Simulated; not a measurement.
**How far each method lies from UCCSDTQ for NO, quartet**

Geometry: that of the NO, doublet, kept fixed. The doublet lies 6.4 eV lower here.

```xyz
2

N     0.0000    0.0000    0.0000
O     0.0000    0.0000    1.1398
```

Basis cc-pVDZ. Correlated methods freeze the noble-gas cores, which leaves 11 electrons in 26 orbitals. Prefix R: restricted or restricted open-shell reference; prefix U: unrestricted. Active spaces: valence = (11e, 8o) chosen from the atoms' valence shells.

Full CI isn't at hand for all of this; UCCSDTQ serves as the reference, and is uncertain by the last step of the cluster series or more. The frozen core follows each run's orbitals, which can shift R against U totals by a few meV.

HF rows: RHF is the lowest solution found, UHF is the lowest solution found. Coupled cluster chose its determinant by a search with trial CCSD, here up to 0.53 eV above the lowest Hartree–Fock solution of its kind, and MP2 stands on that determinant too.

* UHF ⟨S²⟩: 3.772
* ⟨S²⟩ of the determinant under UCCSD: 3.775
* T1 diagnostic (RCCSD): 0.0356
* largest doubles amplitude (RCCSD): 0.069
* T1 diagnostic (UCCSD): 0.0298

```csv
level,E − E(UCCSDTQ) (kJ/mol),share of correlation (%),wall time
RHF†,758.7,–,–
UHF†,723.3,–,0.73 s
UMP2,64.6,92.02,–
RCCSD,25.0,96.91,–
UCCSD,23.3,97.13,–
RCCSD(T),4.0,99.51,1.3 s
UCCSD(T),3.9,99.52,2.1 s
BCCD(T),4.1,99.50,2.7 s
RCCSDT,2.3,99.71,–
UCCSDT,2.1,99.74,–
RCCSDT(Q),0.1,99.99,8.5 s
UCCSDT(Q),-0.4,100.05,6.5 s
RCCSDTQ,0.1,99.98,42 s (H100)
CASSCF (valence space)†,660.2,–,–
NEVPT2 (valence space)†,155.8,–,0.61 s
MRCISD (valence space)†,87.0,–,–
MRCISD+Q (valence space)†,54.7,–,1.9 s
```

A dagger marks rows that describe another state than the reference (another or a broken symmetry, a higher spin or other natural occupations), so the difference holds a gap between states beside the method's error.

The correlation energy at UCCSDTQ, counted from the determinant under the R cluster runs, is -8.390 eV. That run took 31 s on 2 threads of AMD EPYC 7R13 with a shared H100 80 GB, shared host.

Run but not shown, since their state, orbitals or frozen core can't be matched to the reference's or they repeat it: RMP2, CISD.

Times hold each run's SCF and search for its determinant on a shared host, so for small cases they say little of a method's own cost; rows without a card ran on 1 thread of AMD EPYC 7R13.
